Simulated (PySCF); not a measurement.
Gas-phase reaction: 6 F + C4H10 (n-butane) = 2 C2HF3 + 4 H2

Computed with PySCF and rigid-rotor harmonic-oscillator thermochemistry at 1 bar. † marks an energy on the PBE0/def2-TZVP geometry and frequencies. MP2 freezes the core. Open shells (unrestricted): F (multiplicity 2); the rest are closed-shell singlets. Spin-orbit splitting is ignored; it lowers the true energy and changes the entropy of F. MP2 isn't extrapolated to the basis-set limit.

MP2/def2-TZVPP† gives ΔH°(298 K) = -1404 kJ.

Question: What do r2SCAN/def2-TZVP†, ωB97M-V/def2-TZVP†, PBE0/def2-SVP† give?

Answer: r2SCAN/def2-TZVP†: -1372 kJ; ωB97M-V/def2-TZVP†: -1356 kJ; PBE0/def2-SVP†: -1325 kJ. For scale, ΔH°(298 K) is -1404 kJ at this level, -1356 kJ at ωB97M-V/def2-TZVP†, and runs from -1863 to -517 kJ over the 18 levels computed.
